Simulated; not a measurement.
Debugging a ladder of methods at one geometry of C3H4ClF, SMILES CC(Cl)=CF (the DFT code, driven from Python).

The script, `methods_c3h4clf.py`:
```python
from pathlib import Path
import logging
import sys
import warnings

import dft as az
import numpy as np

logging.basicConfig(stream=sys.stdout, format='%(levelname)s:%(name)s:%(message)s')
logger = logging.getLogger('calc')
logger.setLevel(logging.INFO)

warnings.simplefilter('ignore', az.DeckWarning)

geometry_ang = [
    ('C', (-0.2571, -1.0801, -0.3926)),
    ('C', (0.3587, 0.0963, 0.2736)),
    ('Cl', (1.8681, -0.222, 1.101)),
    ('C', (-0.1927, 1.354, 0.217)),
    ('F', (0.4193, 2.3834, 0.8628)),
    ('H', (-0.4974, -1.8755, 0.3203)),
    ('H', (0.4225, -1.47, -1.1489)),
    ('H', (-1.1796, -0.7808, -0.9243)),
    ('H', (-1.068, 1.6523, -0.24)),
]
molecule = az.Crystal.molecule()
for symbol, xyz in geometry_ang:
    molecule = molecule.atom(symbol, xyz)

calculation = molecule.calculation().basis(gaussian='cc-pVDZ').charge(1)

logger.info('functional    E (Ha)        dipole (D)   HOMO (eV)  LUMO (eV)')
for name in ['lda', 'hse06', 'pbe', 'r2scan', 'lc_wpbe']:
    data = calculation.functional(name).forces().orbitals().run(runs_dir='runs').report
    lines = Path(data['orbitals_path']).read_text().splitlines()
    field_of = lambda key: [line.split('=')[1].strip() for line in lines if line.startswith(key)]
    orbitals = [(27.211386 * float(e), s, float(n)) for e, s, n in zip(field_of('Ene='), field_of('Spin='), field_of('Occup='))]
    homo = max(e for e, _, n in orbitals if n > 0.5)
    lumo = min(e for e, _, n in orbitals if n < 0.5)
    dipole = 4.803205 * np.linalg.norm(data['charge_distribution']['dipole_moment_e_ang'])
    logger.info(f'{name:10s} {data["free_energy_ev"] / 27.211386246:14.6f} {dipole:9.3f} {homo:11.3f} {lumo:10.3f}')
```

`python methods_c3h4clf.py` gives:
```text
INFO:calc:functional    E (Ha)        dipole (D)   HOMO (eV)  LUMO (eV)
INFO:calc:lda           -673.186673     3.503     -12.864     -8.134
INFO:calc:hse06         -676.004219     3.756     -13.056     -7.308
INFO:calc:pbe           -675.978912     3.442     -12.720     -7.944
INFO:calc:r2scan        -676.271289     3.747     -12.917     -7.753
INFO:calc:lc_wpbe       -676.137085     3.885     -13.341     -4.520
```

No error stopped it. What is wrong with the input all the same?

The fault: the net charge is wrong for this system. Mended:

```diff
--- before
+++ after
@@ -29,3 +29,3 @@
 
-calculation = molecule.calculation().basis(gaussian='cc-pVDZ').charge(1)
+calculation = molecule.calculation().basis(gaussian='cc-pVDZ')
```

The mended script runs so:

Output of `python methods_c3h4clf.py`:
```text
INFO:calc:functional    E (Ha)        dipole (D)   HOMO (eV)  LUMO (eV)
INFO:calc:lda           -673.523890     2.410      -5.782     -1.065
INFO:calc:hse06         -676.343647     2.615      -6.541     -0.340
INFO:calc:pbe           -676.309321     2.361      -5.651     -0.882
INFO:calc:r2scan        -676.606937     2.595      -5.957     -0.780
INFO:calc:lc_wpbe       -676.484002     2.683      -9.600      2.385
```

What to keep in mind:
- Total energies depend on the basis set; only differences at equal settings carry meaning.
- The geometry is a force-field or estimated start, not a minimum of this method, and the basis set is short of its limit. A lower total doesn't mark the better method: functionals have no common bound, and MP2 and coupled cluster aren't variational.
- Levels such as HOMO and LUMO are orbital energies: with these approximate functionals they aren't the ionisation energy and electron affinity, and their gap isn't the fundamental gap.
- For Al to Cl the sets with a tight d function, cc-pV(X+d)Z, are usual.
- hse06 follows the composition of plane-wave codes, whose totals differ by tens of mHa, up to about 0.1 Ha, from the form usual in Gaussian-basis programs (wpbeh).
- Finished in 20 s on 1 thread of Arm Neoverse V1, with other jobs on the host, peak memory 0.26 GiB.
